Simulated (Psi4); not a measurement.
**BNH6O (SMILES [NH3+][BH2-]O): M06-L/cc-pVDZ**

What is the vertical ionisation energy of BNH6O at M06-L/cc-pVDZ? 

Program for the calculation: Psi4 1.11.

3 further runs of the same task are left out: 3 that didn't finish.

### 1 The molecule

BNH6O: 9 atoms, total charge 0, spin state singlet. As SMILES, `[NH3+][BH2-]O`. Geometry: relaxed at GFN2-xTB. This is one conformer, not always the lowest.

Bond lengths: N1–B2 1.790 Å, B2–O3 1.407 Å, N1–H4 1.012 Å, N1–H5 1.012 Å, N1–H6 1.013 Å, B2–H7 1.186 Å, B2–H8 1.195 Å, O3–H9 0.955 Å. Some angles: N1–B2–O3 103.8°, N1–B2–H7 101.1°, N1–B2–H8 101.9°, O3–B2–H7 112.3°, O3–B2–H8 117.8°, B2–N1–H4 109.7°, B2–N1–H5 104.6°, B2–N1–H6 110.3°, B2–O3–H9 113.0°, H7–B2–H8 116.7°.

### 2 The energy at M06-L/cc-pVDZ

Contents of bh6no.py:

```python
import psi4

psi4.set_memory('1600 MB')
psi4.set_num_threads(1)
psi4.core.set_output_file('psi4.out', False)

molecule = psi4.geometry("""
0 1
N
B 1 1.789869
O 2 1.407303 1 103.80065
H 1 1.01152 2 109.73313 3 170.34368
H 1 1.01246 4 110.95221 2 115.1078
H 1 1.012606 4 110.88726 5 122.76024
H 2 1.185869 3 112.3185 1 108.37439
H 2 1.194532 7 116.69753 3 -140.37422
H 3 0.955037 2 113.00169 7 -160.45898
units angstrom
symmetry c1
""")

psi4.set_options({
    'basis': 'cc-pVDZ',
    'puream': True,
    'e_convergence': 1e-09,
    'd_convergence': 1e-08,
    'scf_type': 'pk',
    'dft_radial_points': 99,
    'dft_spherical_points': 590,
})

result, w = psi4.energy("m06-l", return_wfn=True)
psi4.oeprop(w, "MAYER_INDICES", "MULLIKEN_CHARGES", "DIPOLE", title="M06-L")
print(f'm06-l energy: {result:.10f} Eh')
```

Started as:

```
python bh6no.py
```

psi4.out:

```text
[...]
  Running in c1 symmetry.
[...]
  Nuclear repulsion =   77.651236581380104
[...]
  Multiplicity = 1
[...]
  Nalpha       = 13
  Nbeta        = 13
[...]
    Number of basis functions: 72
[...]
   @RKS iter   1:  -158.12322774474396   -3.31601e-01   1.21916e-02 ADIIS/DIIS
[...]
   @RKS iter  12:  -158.46457027314744   -8.52651e-13   2.32535e-09 DIIS
[...]
    Orbital Energies [Eh]
    ---------------------
    Doubly Occupied:
       1A    -18.918783     2A    -14.237078     3A     -6.609921
       4A     -0.936318     5A     -0.892629     6A     -0.498990
       7A     -0.498793     8A     -0.472850     9A     -0.392898
      10A     -0.321349    11A     -0.292612    12A     -0.219131
      13A     -0.217233
[...]
  @RKS Final Energy:  -158.46457027314744
   => Energetics <=
    Nuclear Repulsion Energy =             77.6512365813801040
    One-Electron Energy =                -368.9552473772988037
    Two-Electron Energy =                 154.7343387741061633
    DFT Exchange-Correlation Energy =     -21.8948982513348831
    Empirical Dispersion Energy =           0.0000000000000000
    VV10 Nonlocal Energy =                  0.0000000000000000
    Total Energy =                       -158.4645702731474444
[...]
 Multipole Moments:
 ------------------------------------------------------------------------------------
     Multipole            Electronic (a.u.)      Nuclear  (a.u.)        Total (a.u.)
 ------------------------------------------------------------------------------------
 L = 1.  Multiply by 2.5417464519 to convert [e a0] to [Debye]
 Dipole X            :         -0.1437156            0.6457856            0.5020700
 Dipole Y            :         -1.6926662            1.6504109           -0.0422552
 Dipole Z            :          0.6868308           -2.5598487           -1.8730179
 Magnitude           :                                                    1.9396020
[...]
  Mulliken Charges: (a.u.)
   Center  Symbol    Alpha    Beta     Spin     Total
       1     N     3.53548  3.53548  0.00000 -0.07095
       2     B     2.42867  2.42867  0.00000  0.14266
       3     O     4.12811  4.12811  0.00000 -0.25623
       4     H     0.42854  0.42854  0.00000  0.14293
       5     H     0.42895  0.42895  0.00000  0.14209
       6     H     0.43402  0.43402  0.00000  0.13196
       7     H     0.58592  0.58592  0.00000 -0.17184
       8     H     0.59931  0.59931  0.00000 -0.19862
       9     H     0.43100  0.43100  0.00000  0.13799
   Total alpha = 13.00000, Total beta = 13.00000, Total charge =  0.00000
[...]
```

The script printed:

```text
Memory set to   1.490 GiB by Python driver.
  Threads set to 1 by Python driver.
m06-l energy: -158.4645702731 Eh
```

It took 23 s on 1 thread of Intel Xeon 6975P-C (Granite Rapids), shared host; peak memory 1.1 GiB.

### 3 The doublet cation: energy and gradient at UM06-L/cc-pVDZ

Contents of input.in:

```
memory 1600 MB

molecule {
  1 2
  N     -0.594820     0.588420    -0.642590
  B      0.419800    -0.664420     0.134950
  O      1.082380     0.030930     1.163530
  H     -0.993350     0.223030    -1.497480
  H      0.043730     1.349630    -0.837240
  H     -1.321570     0.896120    -0.008140
  H      1.148200    -0.953250    -0.755160
  H     -0.393550    -1.480850     0.449290
  H      0.609180     0.010380     1.992840
  symmetry c1
}

set {
  basis cc-pVDZ
  reference uks
  puream true
  e_convergence 1e-09
  d_convergence 1e-08
  scf_type pk
  dft_radial_points 99
  dft_spherical_points 590
  maxiter 200
}

e_tot, wfn = gradient('m06-l', return_wfn=True)
```

Started as:

```
psi4 -i input.in -o input.out -n 1
```

input.out:

```text
[...]
  Running in c1 symmetry.
[...]
  Nuclear repulsion =   77.651244893891501
[...]
  Multiplicity = 2
[...]
  Nalpha       = 13
  Nbeta        = 12
[...]
    Number of basis functions: 72
[...]
   @UKS iter   1:  -157.89120477223275   -9.95774e-02   1.01736e-02 DIIS/ADIIS
[...]
   @UKS iter  36:  -158.11093473567962   -3.83125e-11   9.44920e-09 DIIS
[...]
   @S^2 Observed:                7.539864505E-01
[...]
    Orbital Energies [Eh]
    ---------------------
    Alpha Occupied:
       1A    -19.267593     2A    -14.477692     3A     -6.909488
       4A     -1.268669     5A     -1.127468     6A     -0.786903
       7A     -0.726787     8A     -0.722946     9A     -0.685526
      10A     -0.622864    11A     -0.609069    12A     -0.544012
      13A     -0.513225
    Alpha Virtual:
      14A     -0.170813    15A     -0.142697    16A     -0.104434
      17A     -0.092583    18A     -0.091395    19A     -0.049951
      20A     -0.019777    21A     -0.006261    22A      0.089815
      23A      0.106809    24A      0.218735    25A      0.246840
[...]
  @UKS Final Energy:  -158.11093473567962
   => Energetics <=
    Nuclear Repulsion Energy =             77.6512448938915014
    One-Electron Energy =                -361.7018815915926098
    Two-Electron Energy =                 147.4620901709788541
    DFT Exchange-Correlation Energy =     -21.5223882089573486
    Empirical Dispersion Energy =           0.0000000000000000
    VV10 Nonlocal Energy =                  0.0000000000000000
    Total Energy =                       -158.1109347356796206
[...]
 Multipole Moments:
 ------------------------------------------------------------------------------------
     Multipole            Electronic (a.u.)      Nuclear  (a.u.)        Total (a.u.)
 ------------------------------------------------------------------------------------
 L = 1.  Multiply by 2.5417464519 to convert [e a0] to [Debye]
 Dipole X            :          1.5097569           -2.5043616           -0.9946046
 Dipole Y            :         -0.0715221            0.5288151            0.4572930
 Dipole Z            :          1.3163705           -1.7726383           -0.4562679
 Magnitude           :                                                    1.1859746
[...]
  -Total Gradient:
     Atom            X                  Y                   Z
    ------   -----------------  -----------------  -----------------
       1       -0.040306079183     0.020359544189    -0.008820138372
       2        0.033414843399    -0.041424796554    -0.025964627068
       3        0.020214055465    -0.013361316619     0.032402901554
       4        0.004969026026     0.000085126495     0.008594937564
       5        0.002622054463    -0.013247678758     0.006970121019
       6        0.006012641892    -0.002273841245    -0.004406161731
       7       -0.015256287727     0.018139923681     0.022657491788
       8       -0.000884453800     0.018019655992     0.000020176027
       9       -0.010809448136     0.013663983968    -0.031503287681
[...]
```

Wall time 94 s (1 thread of Intel Xeon 6975P-C (Granite Rapids), shared host); peak memory 1.1 GiB.

### 4 Results

Level: M06-L/cc-pVDZ.

| quantity | value |
| --- | --- |
| singlet BNH6O: total energy | -158.46457 Eh |
| singlet BNH6O: dipole moment | 4.93 D |
| singlet BNH6O: HOMO energy | -5.91 eV |
| singlet BNH6O: LUMO energy | 0.86 eV |
| singlet BNH6O: HOMO–LUMO gap | 6.78 eV |
| doublet cation: total energy | -158.11093 Eh |
| doublet cation: HOMO energy (highest over α and β) | -13.40 eV |
| doublet cation: LUMO energy (lowest over α and β) | -13.28 eV |
| doublet cation: ⟨S²⟩ | 0.754 |
| doublet cation: largest force on an atom | 3.045 eV/Å |
| vertical ionisation energy (to the doublet cation) | 9.623 eV |

In words: The vertical ionisation energy comes to 9.62 eV (222 kcal/mol). −ε(HOMO) before ionisation, 5.91 eV, is 3.71 eV below this ionisation energy.
